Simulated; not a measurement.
Results of PBEsol (PAW) for rhombohedral A7 As.

Numerical settings: plane-wave cutoff 520 eV, 20×20×20 k mesh, Fermi–Dirac smearing of 0.08 eV, scalar-relativistic PAW data made under PBE.

Computed at the level's own relaxed cell.

Elastic tensor (GPa, Voigt notation, ions relaxed):

```
  143.2    48.2    31.1   -27.5     0.0     0.0
   48.2   143.2    31.1    27.5     0.0     0.0
   31.1    31.1    56.1     0.0     0.0     0.0
  -27.5    27.5     0.0    50.3     0.0     0.0
    0.0     0.0     0.0     0.0    50.3   -27.5
    0.0     0.0     0.0     0.0   -27.5    47.5
```

Work out the Voigt, Reuss and Hill averages of the bulk and shear moduli, Young's modulus and Poisson's ratio from the printed constants.

K_V = [C11 + C22 + C33 + 2(C12 + C13 + C23)]/9 = [342.5 + 2 × 110.4]/9 = 62.6 GPa. G_V = [342.5 − 110.4 + 3 × 148.1]/15 = 45.1 GPa. From the compliances S = C⁻¹, K_R = 49.1 and G_R = 30.8 GPa. Hill means: K = 55.9, G = 38.0 GPa. E = 9KG/(3K + G) = 93 GPa, ν = (3K − 2G)/(6K + 2G) = 0.22, K/G = 1.47.

Note: the cell comes from a level without a dispersion term, which matters for the spacing of layers, chains or molecules.

Computed values are for the static lattice.

The program is a code for electronic structure.
